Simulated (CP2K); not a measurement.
# C3H7 (methylethyl) at PM3, part 2 of 2

CP2K 2026.2. The steps go on from the part before.

**3. The singlet anion**

The input, molecule.xyz:

```xyz
10

C     -0.670800     0.774700    -0.789100
C      0.422000    -0.150000    -0.409900
C      0.462500    -0.759500     0.939200
H     -1.652400     0.364700    -0.523700
H     -0.672300     0.993600    -1.858600
H     -0.593400     1.739600    -0.262500
H      1.301400    -0.211400    -1.041000
H     -0.510700    -1.180900     1.217600
H      1.208800    -1.552900     1.010400
H      0.704900    -0.018000     1.717600
```

The input, calc.inp:

```
&GLOBAL
 PROJECT calc
 RUN_TYPE ENERGY
 PRINT_LEVEL MEDIUM
&END

&FORCE_EVAL
 METHOD Quickstep
 &DFT
  CHARGE -1
  &QS
   METHOD PM3
   EPS_DEFAULT 1.0E-10
   &SE
    &COULOMB
     CUTOFF [angstrom] 50
     RC_RANGE [angstrom] 0
    &END
    &EXCHANGE
     CUTOFF [angstrom] 50
     RC_RANGE [angstrom] 0
    &END
   &END
  &END
  &POISSON
   PERIODIC NONE
   POISSON_SOLVER ANALYTIC
  &END
  &SCF
   SCF_GUESS ATOMIC
   EPS_SCF 1.0E-07
   MAX_SCF 100
   &DIAGONALIZATION
    ALGORITHM STANDARD
   &END
   &MIXING
    METHOD DIRECT_P_MIXING
    ALPHA 0.4
   &END
  &END
  &PRINT
   &MOMENTS
    PERIODIC F
    REFERENCE COM
    MAX_MOMENT 1
   &END
   &MO ON
    ENERGIES T
    OCCUPATION_NUMBERS T
    NDIGITS 6
    &EACH
     QS_SCF 0
    &END
    ADD_LAST NUMERIC
   &END
   &HIRSHFELD OFF
   &END
  &END
 &END
 &SUBSYS
  &CELL
   ABC 11 11.3 11.6
   PERIODIC NONE
  &END
  &TOPOLOGY
   COORD_FILE_NAME molecule.xyz
   COORD_FILE_FORMAT XYZ
   &CENTER_COORDINATES
   &END
  &END
 &END
&END
```

Launch:

```
OMP_NUM_THREADS=1 cp2k.psmp calc.inp > calc.out
```

Output:

```text
CP2K| version string:                                       CP2K version 2026.2
 CP2K| Input file name                                                  calc.inp

 GLOBAL| Basis set file name                                           BASIS_SET
 GLOBAL| Potential file name                                           POTENTIAL
 GLOBAL| Coordinate file name                                       molecule.xyz
 GLOBAL| Method name                                                        CP2K
 GLOBAL| Project name                                                       calc
 GLOBAL| Run type                                                         ENERGY
 GLOBAL| FFT library                                                       FFTW3
 GLOBAL| Diagonalization library                                       ScaLAPACK
 GLOBAL| Global print level                                               MEDIUM
 GLOBAL| Total number of message passing processes                             1
 GLOBAL| Number of threads for this process                                    1
 GLOBAL| CPU model name                                                  UNKNOWN

 CELL| Volume [angstrom^3]:                                          1441.880000
 CELL| Vector a [angstrom]:      11.000     0.000     0.000   |a| =    11.000000
 CELL| Vector b [angstrom]:       0.000    11.300     0.000   |b| =    11.300000
 CELL| Vector c [angstrom]:       0.000     0.000    11.600   |c| =    11.600000
 CELL| Angle (b,c), alpha [degree]:                                    90.000000
 CELL| Angle (a,c), beta  [degree]:                                    90.000000
 CELL| Angle (a,b), gamma [degree]:                                    90.000000
 CELL| Numerically orthorhombic:                                             YES
 CELL| Periodicity                                                          NONE

 GENERATE|  Preliminary Number of Bonds generated:                             0
 GENERATE|  Achieved consistency in connectivity generation.

                                   2008 - 2015

 SEMIEMPIRICAL|                             Coulomb Integral cutoff/taper values
 SEMIEMPIRICAL| Cutoff [a.u.]                                             94.486
 SEMIEMPIRICAL| Taper  [a.u.]                                             94.486
 SEMIEMPIRICAL| Range  [a.u.]                                              0.000

 SEMIEMPIRICAL|                            Exchange Integral cutoff/taper values
 SEMIEMPIRICAL| Cutoff [a.u.]                                             94.486
 SEMIEMPIRICAL| Taper  [a.u.]                                             94.486
 SEMIEMPIRICAL| Range  [a.u.]                                              0.000

 ATOMIC KIND INFORMATION

  1. Atomic kind: C                                     Number of atoms:       3

     Orbital Basis Set                                             Carbon_STO-6G

       Number of orbital shell sets:                                           2
       Number of orbital shells:                                               2
       Number of primitive Cartesian functions:                               12
       Number of Cartesian basis functions:                                    4
       Number of spherical basis functions:                                    4
       Norm type:                                                              2

     AE Potential information for                                         Carbon
       Gaussian exponent of the core charge distribution:               3.373250
       Electronic configuration (s p d ...):                       2   2   0   0

  2. Atomic kind: H                                     Number of atoms:       7

     Orbital Basis Set                                           Hydrogen_STO-6G

       Number of orbital shell sets:                                           1
       Number of orbital shells:                                               1
       Number of primitive Cartesian functions:                                6
       Number of Cartesian basis functions:                                    1
       Number of spherical basis functions:                                    1
       Norm type:                                                              2

     AE Potential information for                                       Hydrogen
       Gaussian exponent of the core charge distribution:              12.500000
       Electronic configuration (s p d ...):                       1   0   0   0

 MOLECULE KIND INFORMATION

 All atoms are their own molecule, skipping detailed information

 TOTAL NUMBERS AND MAXIMUM NUMBERS

  Total number of            - Atomic kinds:                                   2
                             - Atoms:                                         10
                             - Shell sets:                                    13
                             - Shells:                                        13
                             - Primitive Cartesian functions:                 78
                             - Cartesian basis functions:                     19
                             - Spherical basis functions:                     19

  Maximum angular momentum of the orbital basis functions:                     1

 MODULE QUICKSTEP: ATOMIC COORDINATES IN ANGSTROM

   Atom Kind Element         X             Y             Z       Z(eff)     Mass
      1    1 C     6      5.004700      6.331350      5.081400   4.0000  12.0107
      2    1 C     6      6.097500      5.406650      5.460600   4.0000  12.0107
      3    1 C     6      6.138000      4.797150      6.809700   4.0000  12.0107
      4    2 H     1      4.023100      5.921350      5.346800   1.0000   1.0079
      5    2 H     1      5.003200      6.550250      4.011900   1.0000   1.0079
      6    2 H     1      5.082100      7.296250      5.608000   1.0000   1.0079
      7    2 H     1      6.976900      5.345250      4.829500   1.0000   1.0079
      8    2 H     1      5.164800      4.375750      7.088100   1.0000   1.0079
      9    2 H     1      6.884300      4.003750      6.880900   1.0000   1.0079
     10    2 H     1      6.380400      5.538650      7.588100   1.0000   1.0079

 SCF PARAMETERS         Density guess:                                    ATOMIC
                        --------------------------------------------------------
                        max_scf:                                             100
                        max_scf_history:                                       0
                        max_diis:                                              4
                        --------------------------------------------------------
                        eps_scf:                                        1.00E-07
                        eps_scf_history:                                0.00E+00
                        eps_diis:                                       1.00E-01
                        eps_eigval:                                     1.00E-05
                        --------------------------------------------------------
                        level_shift [a.u.]:                             0.000000
                        --------------------------------------------------------
                        Mixing method:                           DIRECT_P_MIXING
                        --------------------------------------------------------
                        No outer SCF

 PW_GRID| Information for grid number                                          1
 PW_GRID| Cutoff [a.u.]                                                      1.0
 PW_GRID| spherical cutoff:                                                   NO
 PW_GRID|   Bounds   1             -4       4                Points:           9
 PW_GRID|   Bounds   2             -4       4                Points:           9
 PW_GRID|   Bounds   3             -4       4                Points:           9
 PW_GRID| Volume element (a.u.^3)   13.35         Volume (a.u.^3)      9730.2887
 PW_GRID| Grid span                                                    FULLSPACE

 POISSON| Solver                                                        ANALYTIC
 POISSON| Periodicity                                                       NONE

 Extrapolation method: initial_guess

 Number of electrons:                                                         20
 Number of occupied orbitals:                                                 10
 Number of molecular orbitals:                                                10

 Number of orbital functions:                                                 19
 Number of independent orbital functions:                                     19

 SCF WAVEFUNCTION OPTIMIZATION

  Step     Update method      Time    Convergence         Total energy    Change
  ------------------------------------------------------------------------------
     1 P_Mix/Diag. 0.40E+00    0.0     0.82900066       -11.3685639776 -1.14E+01
     2 P_Mix/Diag. 0.40E+00    0.0     0.50160945       -13.1581617066 -1.79E+00
     3 P_Mix/Diag. 0.40E+00    0.0     0.30256230       -14.5254464166 -1.37E+00
     4 P_Mix/Diag. 0.40E+00    0.0     0.18239096       -15.4526061151 -9.27E-01
     5 P_Mix/Diag. 0.40E+00    0.0     0.10995931       -16.0477842080 -5.95E-01
     6 P_Mix/Diag. 0.40E+00    0.0     0.06632190       -16.4191037244 -3.71E-01
     7 DIIS/Diag.  0.25E-02    0.0     0.04470612       -16.6471304978 -2.28E-01
     8 DIIS/Diag.  0.52E-03    0.0     0.00445637       -16.9973289798 -3.50E-01
     9 DIIS/Diag.  0.40E-03    0.0     0.01891886       -16.9973279277  1.05E-06
    10 DIIS/Diag.  0.27E-02    0.0     0.01720289       -16.9971835668  1.44E-04
    11 DIIS/Diag.  0.18E-03    0.0     0.00091317       -16.9973313426 -1.48E-04
    12 DIIS/Diag.  0.16E-04    0.0     0.00005822       -16.9973320123 -6.70E-07
    13 DIIS/Diag.  0.74E-05    0.0     0.00003858       -16.9973320189 -6.55E-09
    14 DIIS/Diag.  0.17E-05    0.0     0.00000704       -16.9973320203 -1.37E-09
    15 DIIS/Diag.  0.53E-06    0.0     0.00000175       -16.9973320203 -7.58E-11
    16 DIIS/Diag.  0.26E-06    0.0     0.00000055       -16.9973320203 -6.03E-12
    17 DIIS/Diag.  0.19E-06    0.0     0.00000030       -16.9973320203 -9.98E-13
    18 DIIS/Diag.  0.14E-06    0.0     0.00000075       -16.9973320203 -2.70E-13
    19 DIIS/Diag.  0.64E-07    0.0     0.00000044       -16.9973320203 -6.47E-13
    20 DIIS/Diag.  0.97E-07    0.0     0.00000018       -16.9973320203  1.63E-13
    21 DIIS/Diag.  0.71E-07    0.0     0.00000012       -16.9973320203 -9.95E-14
    22 DIIS/Diag.  0.53E-07    0.0     0.00000010       -16.9973320203 -5.68E-14

  *** SCF run converged in    22 steps ***

  Core-core repulsion energy [eV]:                           1011.36813994763622
  Core Hamiltonian energy [eV]:                              -692.55788895558896
  Two-electron integral energy [eV]:                        -1562.66235426993126
  Electronic energy [eV]:                                   -1473.88906609055471

  Total energy [eV]:                                         -462.52092614291826

  Atomic reference energy [eV]:                               463.24996621952204
  Heat of formation [kcal/mol]:                                16.81206488990888

 MO| EIGENVALUES AND OCCUPATION NUMBERS
 MO|
 MO|  Index      Eigenvalue [a.u.]        Eigenvalue [eV]             Occupation
 MO|      1              -1.038648             -28.263051               2.000000
 MO|      2              -0.776368             -21.126058               2.000000
 MO|      3              -0.479528             -13.048618               2.000000
 MO|      4              -0.335901              -9.140325               2.000000
 MO|      5              -0.301466              -8.203320               2.000000
 MO|      6              -0.285011              -7.755546               2.000000
 MO|      7              -0.252845              -6.880251               2.000000
 MO|      8              -0.225943              -6.148228               2.000000
 MO|      9              -0.196921              -5.358505               2.000000
 MO|     10               0.006756               0.183837               2.000000
 MO| Sum:                                                              20.000000
 MO| E(Fermi):            0.006756 a.u.          0.183837 eV

 POPULATION ANALYSIS

  # Atom   Element   Kind        Atomic population                    Net charge
       1      C         1                 3.862549                      0.137451
       2      C         1                 4.985896                     -0.985896
       3      C         1                 3.862540                      0.137460
       4      H         2                 1.055544                     -0.055544
       5      H         2                 1.045169                     -0.045169
       6      H         2                 1.088786                     -0.088786
       7      H         2                 0.909969                      0.090031
       8      H         2                 1.055568                     -0.055568
       9      H         2                 1.045156                     -0.045156
      10      H         2                 1.088824                     -0.088824
 # Total charge                          20.000000                     -1.000000

 SE_DIPOLE| Dipole type                                             non-periodic
 SE_DIPOLE| Moment [a.u.]           0.30553720      -0.15144341      -0.33478913
 SE_DIPOLE| Moment [Debye]          0.77659802      -0.38493073      -0.85094900
 SE_DIPOLE| Derivative [a.u.]       0.00000000       0.00000000       0.00000000

 ENERGY| Total FORCE_EVAL ( QS ) energy [hartree]            -16.997332020344079

 MEMORY| Estimated peak process memory [MiB]                                 138

 -------------------------------------------------------------------------------
 ----                             MULTIGRID INFO                            ----
 -------------------------------------------------------------------------------
 total grid count     :           342              cutoff [a.u.]            1.00

 -------------------------------------------------------------------------------
 -                                                                             -
 -                                T I M I N G                                  -
 -                                                                             -
 -------------------------------------------------------------------------------
 SUBROUTINE                       CALLS  ASD         SELF TIME        TOTAL TIME
                                MAXIMUM       AVERAGE  MAXIMUM  AVERAGE  MAXIMUM
 CP2K                                 1  1.0    0.003    0.003    0.034    0.034
 qs_energies                          1  2.0    0.000    0.000    0.027    0.027
 scf_env_do_scf                       1  3.0    0.000    0.000    0.025    0.025
 scf_env_do_scf_inner_loop           22  4.0    0.001    0.001    0.025    0.025
 qs_scf_new_mos                      22  5.0    0.000    0.000    0.017    0.017
 calculate_dm_sparse                 22  6.0    0.000    0.000    0.009    0.009
 cp_dbcsr_plus_fm_fm_t               22  7.0    0.000    0.000    0.009    0.009
 dbcsr_multiply_generic              22  8.0    0.001    0.001    0.007    0.007
 qs_ks_update_qs_env                 22  5.0    0.000    0.000    0.006    0.006
 rebuild_ks_matrix                   22  6.0    0.000    0.000    0.006    0.006
 build_se_fock_matrix                22  7.0    0.000    0.000    0.006    0.006
 build_fock_matrix_coulomb           22  8.0    0.001    0.001    0.005    0.005
 make_m2s                            44  9.0    0.000    0.000    0.003    0.003
 copy_dbcsr_to_fm                    22  6.0    0.000    0.000    0.003    0.003
 qs_init_subsys                       1  2.0    0.000    0.000    0.003    0.003
 -------------------------------------------------------------------------------

 -------------------------------------------------------------------------------
```

Run time: 0.28 s. Hardware: 1 thread of Arm Neoverse V1, shared host.

**4. Outcome**

This closing draws on all 2 parts.

At PM3:

| quantity | value |
| --- | --- |
| doublet C3H7: total energy | -17.01934 Eh |
| doublet C3H7: dipole moment | 0.34 D |
| doublet C3H7: heat of formation | 3.0 kcal/mol |
| singlet anion: total energy | -16.99733 Eh |
| singlet anion: HOMO energy | 0.18 eV |
| singlet anion: heat of formation | 16.8 kcal/mol |
| vertical electron affinity (to the singlet anion) | -0.599 eV |

The anion lies 0.60 eV (57.8 kJ/mol) above the neutral: the electron isn't bound at this level. The HOMO (singlet anion) lies at positive energy, 0.18 eV: the electron is unbound at this level or held by a compact basis; values depend on the basis.
